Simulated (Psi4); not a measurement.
# B3LYP/def2-QZVP (density fitting, sweep point 5) run of [C3H5]− (SMILES C=C[CH2-])

Aim: the vertical ionisation energy of [C3H5]− at B3LYP/def2-QZVP (density fitting, sweep point 5), from 2 runs. 

The results are computed with Psi4 1.11.

### Step 1. The system as given

[C3H5]− has 8 atoms, charge -1, and is taken as a singlet. As SMILES, `C=C[CH2-]`. The coordinates come from a GFN2-xTB relaxation. This is one conformer, not always the lowest.

Bond lengths: C1–C2 1.373 Å, C2–C3 1.374 Å, C1–H4 1.084 Å, C1–H5 1.085 Å, C2–H6 1.100 Å, C3–H7 1.084 Å, C3–H8 1.085 Å. Angles: C1–C2–C3 129.8°, C1–C2–H6 115.1°, C3–C2–H6 115.1°, C2–C1–H4 122.0°, C2–C1–H5 121.9°, C2–C3–H7 122.0°, C2–C3–H8 121.9°, H4–C1–H5 116.1°, H7–C3–H8 116.1°.

### Step 2. The energy at B3LYP/def2-QZVP (density fitting, sweep point 5)

The input, input.inp:

```
memory 1600 mb

molecule geom {
  -1 1
  C     -0.442920     0.972840    -0.656060
  C      0.234840     0.220100     0.271580
  C      0.265400    -1.142430     0.444810
  H     -1.078560     0.521640    -1.409180
  H     -0.368470     2.055030    -0.681190
  H      0.847520     0.794620     0.981140
  H     -0.302810    -1.815020    -0.187050
  H      0.845000    -1.606780     1.235950
  symmetry c1
}

set basis def2-QZVP
set puream true
set scf_type df
set dft_radial_points 99
set dft_spherical_points 590

energy("b3lyp")
```

Run with:

```bash
psi4 -n 1 input.inp input.out
```

input.out:

```text
[...]
  Running in c1 symmetry.
[...]
  Nuclear repulsion =   64.952743080354139
[...]
  Multiplicity = 1
[...]
  Nalpha       = 12
  Nbeta        = 12
[...]
    Number of basis functions: 321
[...]
   @DF-RKS iter   1:  -116.62878485731103   -4.00865e-02   3.50223e-03 ADIIS/DIIS
[...]
   @DF-RKS iter   9:  -117.33286647710715   -3.36209e-07   4.94008e-07 DIIS
[...]
    Orbital Energies [Eh]
    ---------------------
    Doubly Occupied:
       1A     -9.957809     2A     -9.914954     3A     -9.914923
       4A     -0.552823     5A     -0.434598     6A     -0.324743
       7A     -0.244890     8A     -0.203813     9A     -0.154911
      10A     -0.128189    11A     -0.080338    12A      0.063563
[...]
  @DF-RKS Final Energy:  -117.33286647710715
   => Energetics <=
    Nuclear Repulsion Energy =             64.9527430803541392
    One-Electron Energy =                -290.1955846451986645
    Two-Electron Energy =                 122.7498490534988633
    DFT Exchange-Correlation Energy =     -14.8398739657614858
    Empirical Dispersion Energy =           0.0000000000000000
    VV10 Nonlocal Energy =                  0.0000000000000000
    Total Energy =                       -117.3328664771071459
[...]
 Multipole Moments:
 ------------------------------------------------------------------------------------
     Multipole            Electronic (a.u.)      Nuclear  (a.u.)        Total (a.u.)
 ------------------------------------------------------------------------------------
 L = 1.  Multiply by 2.5417464519 to convert [e a0] to [Debye]
 Dipole X            :          0.2682840           -0.1257003            0.1425837
 Dipole Y            :          0.2503669           -0.1107663            0.1396006
 Dipole Z            :          0.3063416           -0.1323011            0.1740405
 Magnitude           :                                                    0.2647801
[...]
```

Wall time 38 s (1 thread of AMD EPYC 9R45 (Zen 5), shared host); peak memory 1.3 GiB.

### Step 3. Doublet neutral C3H5 at the same level

The input, c3h5.inp:

```
memory 1600 MB

molecule {
  0 2
  C     -0.442920     0.972840    -0.656060
  C      0.234840     0.220100     0.271580
  C      0.265400    -1.142430     0.444810
  H     -1.078560     0.521640    -1.409180
  H     -0.368470     2.055030    -0.681190
  H      0.847520     0.794620     0.981140
  H     -0.302810    -1.815020    -0.187050
  H      0.845000    -1.606780     1.235950
  symmetry c1
}

set {
  reference uks
  puream true
  scf_type df
  dft_radial_points 99
  dft_spherical_points 590
  maxiter 150
}

e_tot, wfn = energy("b3lyp/def2-QZVP", return_wfn=True)
print_variables()
```

Run with:

```bash
psi4 -i c3h5.inp -o c3h5.out -n 1
```

c3h5.out:

```text
[...]
  Running in c1 symmetry.
[...]
  Nuclear repulsion =   64.952743080354139
[...]
  Multiplicity = 2
[...]
  Nalpha       = 12
  Nbeta        = 11
[...]
    Number of basis functions: 321
[...]
   @DF-UKS iter   1:  -116.94105369463571   -3.52355e-01   2.62564e-03 DIIS/ADIIS
[...]
   @DF-UKS iter   9:  -117.31939870275389   -3.76008e-08   6.13399e-07 DIIS
[...]
   @S^2 Observed:                7.770648697E-01
[...]
    Orbital Energies [Eh]
    ---------------------
    Alpha Occupied:
       1A    -10.184522     2A    -10.184285     3A    -10.183332
       4A     -0.800971     5A     -0.691483     6A     -0.560325
       7A     -0.483512     8A     -0.446929     9A     -0.396394
      10A     -0.356962    11A     -0.332328    12A     -0.208272
    Alpha Virtual:
      13A      0.022687    14A      0.028966    15A      0.048543
      16A      0.051602    17A      0.090270    18A      0.100111
      19A      0.125570    20A      0.140915    21A      0.148068
      22A      0.161239    23A      0.166891    24A      0.201341
      25A      0.216684    26A      0.228539    27A      0.279215
[...]
  @DF-UKS Final Energy:  -117.31939870275389
   => Energetics <=
    Nuclear Repulsion Energy =             64.9527430803541392
    One-Electron Energy =                -284.6564979770915329
    Two-Electron Energy =                 117.0350328372472859
    DFT Exchange-Correlation Energy =     -14.6506766432637843
    Empirical Dispersion Energy =           0.0000000000000000
    VV10 Nonlocal Energy =                  0.0000000000000000
    Total Energy =                       -117.3193987027538867
[...]
 Multipole Moments:
 ------------------------------------------------------------------------------------
     Multipole            Electronic (a.u.)      Nuclear  (a.u.)        Total (a.u.)
 ------------------------------------------------------------------------------------
 L = 1.  Multiply by 2.5417464519 to convert [e a0] to [Debye]
 Dipole X            :          0.1321254           -0.1257003            0.0064251
 Dipole Y            :          0.1195209           -0.1107663            0.0087546
 Dipole Z            :          0.1444500           -0.1323011            0.0121489
 Magnitude           :                                                    0.0162948
[...]
```

Run time: 71 s. Hardware: 1 thread of AMD EPYC 9R45 (Zen 5), shared host; peak memory 1.3 GiB.

### Step 4. What came out

Level: B3LYP/def2-QZVP (density fitting, sweep point 5).

| quantity | value |
| --- | --- |
| singlet [C3H5]−: total energy | -117.33287 Eh |
| singlet [C3H5]−: HOMO energy | 1.73 eV |
| singlet [C3H5]−: LUMO energy | 5.33 eV |
| singlet [C3H5]−: HOMO–LUMO gap (to an unbound level, set by the basis) | 3.60 eV |
| doublet neutral C3H5: total energy | -117.31940 Eh |
| doublet neutral C3H5: dipole moment | 0.04 D |
| doublet neutral C3H5: HOMO energy (highest over α and β) | -5.67 eV |
| doublet neutral C3H5: LUMO energy (lowest over α and β) | -2.50 eV |
| doublet neutral C3H5: ⟨S²⟩ | 0.777 |
| vertical detachment energy (to the doublet neutral) | 0.366 eV |

Removing an electron at fixed nuclei costs 0.37 eV (8.5 kcal/mol). The negative HOMO energy of the first species, -1.73 eV, lies 2.10 eV below that difference. The HOMO (singlet [C3H5]−) lies at positive energy, 1.73 eV; only total energies tell whether the electron is bound.
